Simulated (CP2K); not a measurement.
# NO2F (nitryl fluoride), step by step, part 2 of 3

CP2K 2026.2. The steps go on from the part before.

**3. The doublet cation: energy and forces at U-revPBE/def2-TZVP (run 2)**

The input, molecule.xyz:

```xyz
4

O      0.188740     0.465950     1.115660
N      0.109710    -0.098240     0.122020
O      0.475520    -1.064170    -0.373030
F     -0.773970     0.696460    -0.864650
```

The input, calc.inp:

```
&GLOBAL
   PROJECT_NAME calc
   RUN_TYPE ENERGY_FORCE
   PRINT_LEVEL MEDIUM
&END

&FORCE_EVAL
   METHOD QS
   &DFT
      BASIS_SET_FILE_NAME ./def2_tzvp.basis
      POTENTIAL_FILE_NAME POTENTIAL
      CHARGE 1
      MULTIPLICITY 2
      LSD T
      # Quickstep
      &QS
         METHOD GAPW
         EPS_DEFAULT 1.0E-10
      &END
      &MGRID
         CUTOFF 280
         REL_CUTOFF 50
         NGRIDS 4
      &END
      &POISSON
         PERIODIC NONE
         POISSON_SOLVER MULTIPOLE
      &END
      # self-consistent field
      &SCF
         SCF_GUESS ATOMIC
         EPS_SCF 1.0E-05
         MAX_SCF 30
         &OT ON
            MINIMIZER DIIS
            PRECONDITIONER FULL_ALL
         &END
         &OUTER_SCF
            EPS_SCF 1.0E-05
            MAX_SCF 8
         &END
      &END
      # functional
      &XC
         &XC_FUNCTIONAL
            &PBE
               PARAMETRIZATION REVPBE
            &END
         &END
      &END
      &PRINT
         &MOMENTS
            PERIODIC F
            REFERENCE COM
            MAX_MOMENT 1
         &END
         &MO_CUBES
            NLUMO 1
            NHOMO -1
            WRITE_CUBE F
         &END
         &HIRSHFELD OFF
         &END
      &END
   &END
   &SUBSYS
      # vacuum box
      &CELL
         ABC [angstrom] 8.2 8.8 9
         PERIODIC NONE
      &END
      &TOPOLOGY
         COORD_FILE_NAME molecule.xyz
         COORD_FILE_FORMAT XYZ
         &CENTER_COORDINATES
         &END
      &END
      &KIND O
         BASIS_SET def2-TZVP
         POTENTIAL ALL
      &END
      &KIND N
         BASIS_SET def2-TZVP
         POTENTIAL ALL
      &END
      &KIND F
         BASIS_SET def2-TZVP
         POTENTIAL ALL
      &END
   &END
   # extra output
   &PRINT
      &FORCES ON
      &END
   &END
&END
```

Command:

```console
$ OMP_NUM_THREADS=2 cp2k.psmp -i calc.inp -o calc.out
```

The log of the run (excerpt; [...] marks lines left out):

```text
[...]
 DFT| Multiplicity                                                             2
[...]
 DFT| Charge                                                                   1
[...]
 FUNCTIONAL| PBE:
 QS| Method:                                                                GAPW
[...]
 QS| Density cutoff [a.u.]:                                                140.0
[...]
 QS| Relative density cutoff [a.u.]:                                        25.0
[...]
                             - Atoms:                                          4
[...]
                             - Spherical basis functions:                    124
[...]
 Number of electrons:                                                         16
[...]
  *** SCF run converged in    19 steps ***
[...]
  Overlap energy of the core charge distribution:               0.00000067571969
  Self energy of the core charge distribution:               -298.18320688371989
  Core Hamiltonian energy:                                    -25.55648734343968
  Hartree energy:                                              47.75396063704115
  Exchange-correlation energy:                                -11.99322443865674
[...]
 ENERGY| Total FORCE_EVAL ( QS ) energy [hartree]           -304.487434622311241
[...]
```

Wall time 32 s (2 threads of AMD EPYC 9R45 (Zen 5), shared host); peak memory 0.6 GiB.

Runs 3 to 4 aren't shown in full; the table further down has their settings and results.

**4. Energy and forces at revPBE/def2-TZVP (run 5)**

molecule.xyz is that of step 3.

The input, gas.inp:

```
&GLOBAL
   PROJECT gas
   RUN_TYPE ENERGY_FORCE
   PRINT_LEVEL MEDIUM
&END

&FORCE_EVAL
   METHOD Quickstep
   &DFT
      BASIS_SET_FILE_NAME ./def2_tzvp.basis
      POTENTIAL_FILE_NAME POTENTIAL
      &QS
         METHOD GAPW
         EPS_DEFAULT 1.0E-10
      &END
      &MGRID
         CUTOFF 280
         REL_CUTOFF 50
         NGRIDS 4
      &END
      &POISSON
         PERIODIC NONE
         POISSON_SOLVER MULTIPOLE
      &END
      &SCF
         SCF_GUESS ATOMIC
         EPS_SCF 1.0E-08
         MAX_SCF 30
         &OT
            MINIMIZER DIIS
            PRECONDITIONER FULL_SINGLE_INVERSE
         &END
         &OUTER_SCF
            EPS_SCF 1.0E-08
            MAX_SCF 5
         &END
      &END
      &XC
         &XC_FUNCTIONAL
            &PBE
               PARAMETRIZATION REVPBE
            &END
         &END
      &END
      &PRINT
         &MOMENTS
            PERIODIC F
            REFERENCE COM
            MAX_MOMENT 1
         &END
         &MO_CUBES
            NLUMO 5
            NHOMO -1
            WRITE_CUBE F
         &END
         &HIRSHFELD OFF
         &END
      &END
   &END
   &SUBSYS
      &CELL
         ABC 8.2 8.8 9
         PERIODIC NONE
      &END
      &TOPOLOGY
         COORD_FILE_NAME molecule.xyz
         COORD_FILE_FORMAT XYZ
         &CENTER_COORDINATES
         &END
      &END
      &KIND O
         BASIS_SET def2-TZVP
         POTENTIAL ALL
      &END
      &KIND N
         BASIS_SET def2-TZVP
         POTENTIAL ALL
      &END
      &KIND F
         BASIS_SET def2-TZVP
         POTENTIAL ALL
      &END
   &END
   &PRINT
      &FORCES ON
      &END
   &END
&END
```

Command:

```console
$ OMP_NUM_THREADS=2 cp2k.psmp gas.inp > gas.out
```

The log of the run:

```text
CP2K| version string:                                       CP2K version 2026.2
 CP2K| Input file name                                                   gas.inp

 GLOBAL| Basis set file name                                   ./def2_tzvp.basis
 GLOBAL| Potential file name                                           POTENTIAL
 GLOBAL| Coordinate file name                                       molecule.xyz
 GLOBAL| Method name                                                        CP2K
 GLOBAL| Project name                                                        gas
 GLOBAL| Run type                                                   ENERGY_FORCE
 GLOBAL| FFT library                                                       FFTW3
 GLOBAL| Diagonalization library                                       ScaLAPACK
 GLOBAL| Global print level                                               MEDIUM
 GLOBAL| Total number of message passing processes                             1
 GLOBAL| Number of threads for this process                                    2
 GLOBAL| CPU model name                          AMD EPYC 9R45 96-Core Processor

 CELL| Volume [angstrom^3]:                                           649.440000
 CELL| Vector a [angstrom]:       8.200     0.000     0.000   |a| =     8.200000
 CELL| Vector b [angstrom]:       0.000     8.800     0.000   |b| =     8.800000
 CELL| Vector c [angstrom]:       0.000     0.000     9.000   |c| =     9.000000
 CELL| Angle (b,c), alpha [degree]:                                    90.000000
 CELL| Angle (a,c), beta  [degree]:                                    90.000000
 CELL| Angle (a,b), gamma [degree]:                                    90.000000
 CELL| Numerically orthorhombic:                                             YES
 CELL| Periodicity                                                          NONE

 GENERATE|  Preliminary Number of Bonds generated:                             0
 GENERATE|  Achieved consistency in connectivity generation.

 PW_GRID| Information for grid number                                          1
 PW_GRID| Cutoff [a.u.]                                                     39.3
 PW_GRID| spherical cutoff:                                                   NO
 PW_GRID|   Bounds   1              0      49                Points:          50
 PW_GRID|   Bounds   2              0      49                Points:          50
 PW_GRID|   Bounds   3              0      49                Points:          50
 PW_GRID| Volume element (a.u.^3)  0.3506E-01     Volume (a.u.^3)      4382.6384
 PW_GRID| Grid span                                                    HALFSPACE

 DFT| Spin restricted Kohn-Sham (RKS) calculation                            RKS
 DFT| Multiplicity                                                             1
 DFT| Number of spin states                                                    1
 DFT| Charge                                                                   0
 DFT| Self-interaction correction (SIC)                                       NO
 DFT| Cutoffs: density                                              1.000000E-10
 DFT|          gradient                                             1.000000E-10
 DFT|          tau                                                  1.000000E-10
 DFT|          cutoff_smoothing_range                               0.000000E+00
 DFT| XC density smoothing                                                  NONE
 DFT| XC derivatives                                                          PW

 FUNCTIONAL| PBE:

 QS| Method:                                                                GAPW
 QS| Density plane wave grid type                        NON-SPHERICAL FULLSPACE
 QS| Number of grid levels:                                                    4
 QS| Density cutoff [a.u.]:                                                140.0
 QS| Multi grid cutoff [a.u.]: 1) grid level                               140.0
 QS|                           2) grid level                                46.7
 QS|                           3) grid level                                15.6
 QS|                           4) grid level                                 5.2
 QS| Grid level progression factor:                                          3.0
 QS| Relative density cutoff [a.u.]:                                        25.0
 QS| Interaction thresholds: eps_pgf_orb:                                1.0E-05
 QS|                         eps_filter_matrix:                          0.0E+00
 QS|                         eps_core_charge:                            1.0E-12
 QS|                         eps_rho_gspace:                             1.0E-10
 QS|                         eps_rho_rspace:                             1.0E-10
 QS|                         eps_gvg_rspace:                             1.0E-05
 QS|                         eps_ppl:                                    1.0E-02
 QS|                         eps_ppnl:                                   1.0E-07
 QS| GAPW|      One center basis from orbital basis primitives
 QS| GAPW|                   eps_fit:                                    1.0E-04
 QS| GAPW|                   eps_iso:                                    1.0E-12
 QS| GAPW|                   eps_svd:                                    1.0E-08
 QS| GAPW|                   eps_cpc:                                    1.0E-10
 QS| GAPW|   atom-r-grid: quadrature:                                     GC_LOG
 QS| GAPW|      atom-s-grid:  max l :                                          6
 QS| GAPW|      max_l_rho0 :                                                   2

 ATOMIC KIND INFORMATION

[... 212 lines left out ...]
                                     Kinetic Energy ::           74.110924532828
[... 26 lines left out ...]
                  Iteration          Convergence                     Energy [au]
[... 13 lines left out ...]
                                        Core Energy ::          -73.699523175202
[... 32 lines left out ...]
                                        Band Energy ::          -52.587484361159
[... 5 lines left out ...]
                                     Coulomb Energy ::           49.570857759837
[... 42 lines left out ...]
  Decoupling Energy:                                               0.0024274934
[... 9 lines left out ...]
  Decoupling Energy:                                               0.0011200660
[... 9 lines left out ...]
  Decoupling Energy:                                               0.0006746147
[... 9 lines left out ...]
  Decoupling Energy:                                               0.0005360587
[... 9 lines left out ...]
  Decoupling Energy:                                               0.0004050968
[... 9 lines left out ...]
  Decoupling Energy:                                               0.0004403562
[... 22 lines left out ...]
  Total energy:                                              -304.31660245303851
[... 21 lines left out ...]
  Decoupling Energy:                                               0.0000846711
[... 9 lines left out ...]
  Decoupling Energy:                                               0.0003596131
[... 9 lines left out ...]
  Decoupling Energy:                                               0.0000461622
[... 9 lines left out ...]
  Decoupling Energy:                                               0.0001033011
[... 9 lines left out ...]
  Decoupling Energy:                                               0.0002650343
[... 9 lines left out ...]
  Decoupling Energy:                                               0.0015824691
[... 19 lines left out ...]
  Exchange-correlation energy:                                -12.63936845508092
[... 24 lines left out ...]
  Decoupling Energy:                                               0.0093346400
[... 9 lines left out ...]
  Decoupling Energy:                                               0.0008630066
[... 9 lines left out ...]
  Decoupling Energy:                                               0.0002926481
[... 9 lines left out ...]
  Decoupling Energy:                                               0.0001621032
[... 9 lines left out ...]
  Decoupling Energy:                                               0.0005944431
[... 9 lines left out ...]
  Decoupling Energy:                                               0.0004935048
[... 20 lines left out ...]
  Hartree energy:                                              46.59294763586735
[... 23 lines left out ...]
  Decoupling Energy:                                               0.0003866656
[... 9 lines left out ...]
  Decoupling Energy:                                               0.0001844362
[... 9 lines left out ...]
  Decoupling Energy:                                               0.0000619072
[... 9 lines left out ...]
  Decoupling Energy:                                               0.0000277455
[... 9 lines left out ...]
  Decoupling Energy:                                               0.0003372310
[... 9 lines left out ...]
  Decoupling Energy:                                               0.0054966976
[... 21 lines left out ...]
  Core Hamiltonian energy:                                     11.33295624813972
[... 22 lines left out ...]
  Step     Update method      Time    Convergence         Total energy    Change
[... 9 lines left out ...]
  Decoupling Energy:                                               0.0015678120
[... 9 lines left out ...]
  Decoupling Energy:                                               0.0012397174
[... 9 lines left out ...]
  Decoupling Energy:                                               0.0006610279
[... 9 lines left out ...]
  Decoupling Energy:                                               0.0000936413
[... 9 lines left out ...]
  Decoupling Energy:                                               0.0000063983
[... 9 lines left out ...]
  Decoupling Energy:                                               0.0000367540
[... 22 lines left out ...]
  outer SCF iter =    5 RMS gradient =   0.42E-02 energy =       -304.2157788313
[... 13 lines left out ...]
  Step     Update method      Time    Convergence         Total energy    Change
  ------------------------------------------------------------------------------
  Decoupling Energy:                                               0.0000245161
     1 OT DIIS     0.80E-01    0.7     0.04408110      -304.2121286916  3.65E-03
  Decoupling Energy:                                               0.0001212682
     2 OT DIIS     0.80E-01    0.3     0.99797812      -302.2910609890  1.92E+00
  Decoupling Energy:                                               0.0001464978
     3 OT DIIS     0.80E-01    0.3     1.05348067      -303.0388738962 -7.48E-01
  Decoupling Energy:                                               0.0001689941
     4 OT DIIS     0.80E-01    0.3     0.27544915      -304.2113072944 -1.17E+00
  Decoupling Energy:                                               0.0001508375
     5 OT DIIS     0.80E-01    0.3     0.21010880      -304.2676915474 -5.64E-02
  Decoupling Energy:                                               0.0001073442
     6 OT DIIS     0.80E-01    0.3     0.08529555      -304.3384351668 -7.07E-02
  Decoupling Energy:                                               0.0000931832
     7 OT DIIS     0.80E-01    0.3     0.05754255      -304.3520901180 -1.37E-02
  Decoupling Energy:                                               0.0000788688
     8 OT DIIS     0.80E-01    0.3     0.03582691      -304.3662287090 -1.41E-02
  Decoupling Energy:                                               0.0002649280
     9 OT DIIS     0.80E-01    0.3     0.23439119      -304.4660604611 -9.98E-02
  Decoupling Energy:                                               0.0002619320
    10 OT DIIS     0.80E-01    0.3     0.10713322      -304.5251096010 -5.90E-02
  Decoupling Energy:                                               0.0002653233
    11 OT DIIS     0.80E-01    0.3     0.26067729      -304.4774091878  4.77E-02
  Decoupling Energy:                                               0.0002481765
    12 OT DIIS     0.80E-01    0.3     0.14033145      -304.5515590915 -7.41E-02
  Decoupling Energy:                                               0.0002441677
    13 OT DIIS     0.80E-01    0.3     0.14092807      -304.5511009554  4.58E-04
  Decoupling Energy:                                               0.0002507521
    14 OT DIIS     0.80E-01    0.3     0.09713212      -304.5730378181 -2.19E-02
  Decoupling Energy:                                               0.0002608194
    15 OT DIIS     0.80E-01    0.3     0.05520014      -304.5953142944 -2.23E-02
  Decoupling Energy:                                               0.0001414164
    16 OT DIIS     0.80E-01    0.3     0.87889046      -302.6357127324  1.96E+00
  Decoupling Energy:                                               0.0001622412
    17 OT DIIS     0.80E-01    0.3     0.24504243      -304.6751081455 -2.04E+00
  Decoupling Energy:                                               0.0001474479
    18 OT DIIS     0.80E-01    0.3     0.14199333      -304.7695574209 -9.44E-02
  Decoupling Energy:                                               0.0001191594
    19 OT DIIS     0.80E-01    0.3     0.61527339      -304.2309424456  5.39E-01
  Decoupling Energy:                                               0.0001210191
    20 OT DIIS     0.80E-01    0.3     0.13512738      -304.7883183743 -5.57E-01
  Decoupling Energy:                                               0.0000578767
    21 OT DIIS     0.80E-01    0.3     0.11574327      -304.8755628321 -8.72E-02
  Decoupling Energy:                                               0.0000549351
    22 OT DIIS     0.80E-01    0.3     0.24754721      -304.7856562622  8.99E-02
  Decoupling Energy:                                               0.0000805766
    23 OT DIIS     0.80E-01    0.3     0.20559354      -304.8061502183 -2.05E-02
  Decoupling Energy:                                               0.0001357510
    24 OT DIIS     0.80E-01    0.3     0.81567501      -302.4567549239  2.35E+00
  Decoupling Energy:                                               0.0002279240
    25 OT DIIS     0.80E-01    0.3     0.07933383      -304.9197943221 -2.46E+00
  Decoupling Energy:                                               0.0001439743
    26 OT DIIS     0.80E-01    0.3     0.13722452      -304.8985039351  2.13E-02
  Decoupling Energy:                                               0.0000840743
    27 OT DIIS     0.80E-01    0.3     1.07761389      -302.2674109707  2.63E+00
  Decoupling Energy:                                               0.0001510777
    28 OT DIIS     0.80E-01    0.3     0.04531199      -304.9412139043 -2.67E+00
  Decoupling Energy:                                               0.0000930513
    29 OT DIIS     0.80E-01    0.3     0.14276269      -304.8970297115  4.42E-02
  Decoupling Energy:                                               0.0000977826
    30 OT DIIS     0.80E-01    0.3     0.05267262      -304.9470575763 -5.00E-02

  Leaving inner SCF loop after reaching    30 steps.

  Electronic density on regular grids:        -22.2879603037        9.7120396963
  Core density on regular grids:               32.0000000000        0.0000000000
  Hard and soft densities (Lebedev):          -46.9036033472      -37.1915671193
  Total Rho_soft + Rho1_hard - Rho1_soft      -31.9999965316
  Total charge density (r-space):               0.0000034684
  Total Rho_soft + Rho0_soft (g-space):         0.0000031691

  Overlap energy of the core charge distribution:               0.00000067571969
  Self energy of the core charge distribution:               -298.18320688371989
  Core Hamiltonian energy:                                    -24.87470333771403
  Hartree energy:                                              46.97991921434338
  Exchange-correlation energy:                                -12.35639309504916

  GAPW| Exc from hard and soft atomic rho1:                   -22.03094566646562
  GAPW| local Eh = 1 center integrals:                          5.51827151654275

  Total energy:                                              -304.94705757634284

  outer SCF iter =    6 RMS gradient =   0.53E-01 energy =       -304.9470575763
  outer SCF loop FAILED to converge after    6 iterations or  180 steps

 *******************************************************************************
 *   ___                                                                       *
 *  /   \                                                                      *
 * [ABORT]                                                                     *
 *  \___/     SCF run NOT converged. To continue the calculation regardless,   *
 *    |             please set the keyword IGNORE_CONVERGENCE_FAILURE.         *
 *  O/|                                                                        *
 * /| |                                                                        *
 * / \                                                            qs_scf.F:702 *
 *******************************************************************************

 ===== Routine Calling Stack =====

            4 scf_env_do_scf
            3 qs_energies
            2 qs_forces
            1 CP2K
```

Wall time 60 s (2 threads of AMD EPYC 9R45 (Zen 5), shared host); peak memory 0.51 GiB.

No converged result was reached.

(Continued in part 3 of 3.)
